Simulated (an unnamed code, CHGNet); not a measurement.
**1T (CdI2-type) HfTe2: properties by level of theory**

| level (code) | equilibrium lattice constant a (Å) | c axis length (Å) | formation enthalpy (eV/atom) |
|---|---|---|---|
| CHGNet 0.3.0 (CHGNet) | 3.960 | 8.952 | -1.090 |
| PBEsol (unnamed code) | 3.876 | 6.627 | -0.813 |
| PBE-D4 (unnamed code) | 3.905 | 6.618 | -0.816 |
| rVV10 (unnamed code) | 4.012 | 6.745 | -0.760 |
| PBE0 (unnamed code) | 4.004 | 7.122 | -1.017 |

Caveats: the cell comes from a level without a dispersion term, which matters for the spacing of layers, chains or molecules (PBEsol, PBE0, and CHGNet 0.3.0, which was trained on PBE and PBE+U data without such a term); the cell moved over 20 % in volume from its start (CHGNet 0.3.0); the energies of CHGNet 0.3.0 hold corrections fitted to measured formation enthalpies (CHGNet 0.3.0); the relaxation could not lower the start's symmetry, so the cell can be a saddle point above a distorted one (CHGNet 0.3.0, PBEsol, PBE-D4, rVV10, PBE0). The unnamed code's density-functional and Hartree–Fock values are scalar-relativistic unless marked +SOC, with PAW data made under PBE.

The computed numbers hold no vibrational or temperature effects.

The unnamed code is a program for electronic structure.
